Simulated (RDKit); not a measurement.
**C5H8 (1,4-pentadiene) at 3 levels**

Aim: a comparison of 3 runs (MMFF94, UFF, extended Hückel) of C5H8 (1,4-pentadiene). The job is set up through a Python script.

The calculation is run with RDKit 2026.09.1.

1 further run of the same task is left out (set aside as unsound or not needed).

### 1 The molecule

C5H8 has 13 atoms, charge 0, and is taken as a singlet. As SMILES, `C=CCC=C`. Geometry: relaxed at GFN2-xTB. This is one conformer, not always the lowest.

Bond lengths: C1–C2 1.319 Å, C2–C3 1.500 Å, C3–C4 1.499 Å, C4–C5 1.319 Å, C1–H6 1.078 Å, C1–H7 1.077 Å, C2–H8 1.082 Å, C3–H9 1.093 Å, C3–H10 1.093 Å, C4–H11 1.082 Å, C5–H12 1.078 Å, C5–H13 1.077 Å. Some angles: C1–C2–C3 124.6°, C2–C3–C4 110.1°, C3–C4–C5 124.5°, C1–C2–H8 120.5°, C3–C2–H8 114.9°, C2–C1–H6 121.7°, C2–C1–H7 122.1°, C2–C3–H9 109.4°, C2–C3–H10 109.5°, C4–C3–H9 109.6°.

### 2 A single-point energy at MMFF94 (run 1)

The input, mol.sdf:

```

     RDKit          3D

 13 12  0  0  0  0  0  0  0  0999 V2000
   -0.9063    1.5994   -1.4564 C   0  0  0  0  0  0  0  0  0  0  0  0
    0.0332    0.8697   -0.8859 C   0  0  0  0  0  0  0  0  0  0  0  0
   -0.1637   -0.5297   -0.3834 C   0  0  0  0  0  0  0  0  0  0  0  0
    0.0544   -0.5792    1.0992 C   0  0  0  0  0  0  0  0  0  0  0  0
    1.0082   -1.2711    1.6921 C   0  0  0  0  0  0  0  0  0  0  0  0
   -1.9018    1.2176   -1.6151 H   0  0  0  0  0  0  0  0  0  0  0  0
   -0.7219    2.6038   -1.7972 H   0  0  0  0  0  0  0  0  0  0  0  0
    1.0258    1.2732   -0.7333 H   0  0  0  0  0  0  0  0  0  0  0  0
   -1.1797   -0.8603   -0.6156 H   0  0  0  0  0  0  0  0  0  0  0  0
    0.5447   -1.1987   -0.8789 H   0  0  0  0  0  0  0  0  0  0  0  0
   -0.6304    0.0234    1.6812 H   0  0  0  0  0  0  0  0  0  0  0  0
    1.7038   -1.8749    1.1316 H   0  0  0  0  0  0  0  0  0  0  0  0
    1.1337   -1.2731    2.7617 H   0  0  0  0  0  0  0  0  0  0  0  0
  2  1  2  0
  3  2  1  0
  4  3  1  0
  5  4  2  0
  6  1  1  0
  7  1  1  0
  8  2  1  0
  9  3  1  0
 10  3  1  0
 11  4  1  0
 12  5  1  0
 13  5  1  0
M  END
$$$$
```

The input, ff.py:

```python
# MMFF94 energy with RDKit
import json
import numpy as np
from rdkit import Chem
from rdkit.Chem import AllChem

mol = Chem.MolFromMolFile("mol.sdf", removeHs=False)
symbols = [a.GetSymbol() for a in mol.GetAtoms()]
start = mol.GetConformer().GetPositions().copy()

props = AllChem.MMFFGetMoleculeProperties(mol, mmffVariant="MMFF94")
ff = AllChem.MMFFGetMoleculeForceField(mol, props)
e = ff.CalcEnergy()
g = np.array(ff.CalcGrad()).reshape(-1, 3)
print(f"MMFF94 energy {e:.5f} kcal/mol, gradient norm {np.linalg.norm(g):.4f} kcal/mol/angstrom")
print("atom  type  charge   gradient")
for i, a in enumerate(symbols):
    print(f"{a:<2}{i + 1:<3} {props.GetMMFFAtomType(i):4d} {props.GetMMFFPartialCharge(i):8.4f}  " + " ".join(f"{c:9.4f}" for c in g[i]))
names = ["Bond", "Angle", "StretchBend", "Oop", "Torsion", "VdW", "Ele"]
terms = []
for name in names:
    for other in names:
        getattr(props, f"SetMMFF{other}Term")(other == name)
    terms.append(AllChem.MMFFGetMoleculeForceField(mol, props).CalcEnergy())
    print(f"{name:<12} {terms[-1]:11.5f} kcal/mol")
json.dump(dict(symbols=symbols, start=start.tolist(), energy=e, gradient=g.tolist(), charges_other=[props.GetMMFFPartialCharge(i) for i in range(len(symbols))], atom_types=[str(props.GetMMFFAtomType(i)) for i in range(len(symbols))], energy_term_names=names, energy_terms=terms), open("results.json", "w"))
```

Launch:

```
$ python ff.py
```

Output:

```text
MMFF94 energy 15.95077 kcal/mol, gradient norm 54.7596 kcal/mol/angstrom
atom  type  charge   gradient
C 1      2  -0.3000    16.6064  -11.2633   11.6547
C 2      2  -0.2882   -18.5614   16.7433  -12.2033
C 3      1   0.2764    -0.9497   -3.8453   -2.3552
C 4      2  -0.2882    19.4758  -13.9680   14.2023
C 5      2  -0.3000   -16.3841   14.4001  -10.0909
H 6      5   0.1500     5.7812    2.3756    0.3477
H 7      5   0.1500    -3.5039   -6.2627    1.1432
H 8      5   0.1500    -3.4438   -4.6060    1.9777
H 9      5   0.0000     0.4139    5.2682   -0.8867
H 10     5   0.0000     1.2671    0.7806    5.1118
H 11     5   0.1500     1.9760   -0.6794   -5.8396
H 12     5   0.1500    -3.8862    2.8923    3.6602
H 13     5   0.1500     1.2089   -1.8353   -6.7220
Bond             0.51186 kcal/mol
Angle            1.02776 kcal/mol
StretchBend     -0.15556 kcal/mol
Oop              0.00170 kcal/mol
Torsion         -2.97576 kcal/mol
VdW              4.17855 kcal/mol
Ele             13.36220 kcal/mol
```

Wall time 0.16 s (1 thread of Arm Neoverse V2, shared host).

### 3 A single-point energy at UFF (run 2)

mol.sdf is that of step 2.

The input, run.py:

```python
# UFF energy with RDKit
import json
import numpy as np
from rdkit import Chem
from rdkit.Chem import AllChem

m = Chem.MolFromMolFile("mol.sdf", removeHs=False)
symbols = [a.GetSymbol() for a in m.GetAtoms()]
start = m.GetConformer().GetPositions().copy()

ff = AllChem.UFFGetMoleculeForceField(m)
e = ff.CalcEnergy()
g = np.array(ff.CalcGrad()).reshape(-1, 3)
print(f"UFF energy {e:.5f} kcal/mol, gradient norm {np.linalg.norm(g):.4f} kcal/mol/angstrom")
json.dump(dict(symbols=symbols, start=start.tolist(), energy=e, gradient=g.tolist()), open("results.json", "w"))
```

Launch:

```
$ python run.py
```

Output:

```text
UFF energy 6.73918 kcal/mol, gradient norm 67.3510 kcal/mol/angstrom
```

It took 0.14 s on 1 thread of Arm Neoverse V2, shared host.

### 4 Energy and one-electron properties at extended Hückel (run 3)

The input, mol.xyz:

```xyz
13

C     -0.906290     1.599370    -1.456390
C      0.033190     0.869740    -0.885910
C     -0.163690    -0.529690    -0.383450
C      0.054360    -0.579240     1.099200
C      1.008250    -1.271090     1.692140
H     -1.901840     1.217590    -1.615080
H     -0.721900     2.603810    -1.797240
H      1.025800     1.273180    -0.733350
H     -1.179730    -0.860330    -0.615570
H      0.544730    -1.198740    -0.878890
H     -0.630350     0.023410     1.681230
H      1.703780    -1.874920     1.131590
H      1.133690    -1.273090     2.761710
```

The input, job.py:

```python
import json
import numpy as np
from rdkit import Chem
from rdkit.Chem import AllChem
from rdkit.Chem import rdDetermineBonds
from rdkit.Chem import rdEHTTools

mol = Chem.MolFromXYZFile("mol.xyz")
symbols = [a.GetSymbol() for a in mol.GetAtoms()]
start = mol.GetConformer().GetPositions().copy()

ok, res = rdEHTTools.RunMol(mol, keepOverlapAndHamiltonianMatrices=True)
if not ok:
    raise RuntimeError("the extended Hueckel run failed")
eps = np.array(res.GetOrbitalEnergies())
nel = res.numElectrons
homo = (nel + 1) // 2 - 1
print(f"{res.numOrbitals} orbitals, {nel} valence electrons, sum of one-electron energies {res.totalEnergy:.4f} eV")
for i in range(max(0, homo - 8), min(len(eps), homo + 6)):
    print(f"{i + 1:4d} {eps[i]:10.4f} eV", "(HOMO)" if i == homo else "(LUMO)" if i == homo + 1 else "")
q = np.array(res.GetAtomicCharges())
print("Mulliken charges:", " ".join(f"{a}{i + 1}={c:+.3f}" for i, (a, c) in enumerate(zip(symbols, q))))
op = res.GetReducedOverlapPopulationMatrix()
pairs = [(k, i, op[i * (i + 1) // 2 + k]) for i in range(len(symbols)) for k in range(i) if abs(op[i * (i + 1) // 2 + k]) > 0.1]
print("reduced overlap populations above 0.1")
for k, i, p in pairs:
    print(f"  {symbols[k]}{k + 1}-{symbols[i]}{i + 1} {p:7.3f}")
json.dump(dict(symbols=symbols, start=start.tolist(), energy=res.totalEnergy * 23.060548, homo=eps[homo], lumo=eps[homo + 1] if homo + 1 < len(eps) else None, orbital_energies=eps.round(4).tolist(), charges_mulliken=q.tolist(), bond_orders=[[k + 1, i + 1, round(p, 4)] for k, i, p in pairs], nel=nel), open("results.json", "w"))
```

Launch:

```
$ python job.py
```

Output:

```text
28 orbitals, 28 valence electrons, sum of one-electron energies -499.0735 eV
   6   -16.4154 eV
   7   -15.8516 eV
   8   -15.4895 eV
   9   -14.8181 eV
  10   -14.4684 eV
  11   -14.4040 eV
  12   -13.6768 eV
  13   -12.9975 eV
  14   -12.7728 eV (HOMO)
  15    -8.1226 eV (LUMO)
  16    -7.4539 eV
  17     2.6795 eV
  18     2.7104 eV
  19     4.5684 eV
Mulliken charges: C1=-0.190 C2=+0.046 C3=+0.017 C4=+0.046 C5=-0.190 H6=+0.042 H7=+0.042 H8=+0.031 H9=+0.021 H10=+0.022 H11=+0.031 H12=+0.041 H13=+0.041
reduced overlap populations above 0.1
  C1-C2   1.318
  C2-C3   0.782
  C3-C4   0.782
  C4-C5   1.318
  C1-H6   0.796
  C1-H7   0.794
  C2-H8   0.801
  C3-H9   0.788
  C3-H10   0.788
  C4-H11   0.801
  C5-H12   0.796
  C5-H13   0.794
```

It took 0.14 s on 1 thread of Arm Neoverse V2, shared host.

Atomic charges (e):

```csv
atom,Mulliken
C1,-0.190
C2,+0.046
C3,+0.017
C4,+0.046
C5,-0.190
H6,+0.042
H7,+0.042
H8,+0.031
H9,+0.021
H10,+0.022
H11,+0.031
H12,+0.041
H13,+0.041
```

### 5 The series

```csv
run,level,task,energy (Eh),largest force (eV/Å),wall time
1,MMFF94,energy,0.025419,1.208,0.16 s
2,UFF,energy,0.010740,1.580,0.14 s
3,extended Hückel,properties,-18.340611,–,0.14 s
```

### 6 Results

| quantity | value |
| --- | --- |
| run 3: sum of orbital energies | -18.34061 Eh |
| run 3: HOMO energy | -12.77 eV |
| run 3: LUMO energy | -8.12 eV |
| run 3: HOMO–LUMO gap | 4.65 eV |

**Reading.** Force-field and semi-empirical energies have zeros of their own, so their totals don't compare. All runs together took 0.44 s, the longest 0.16 s.
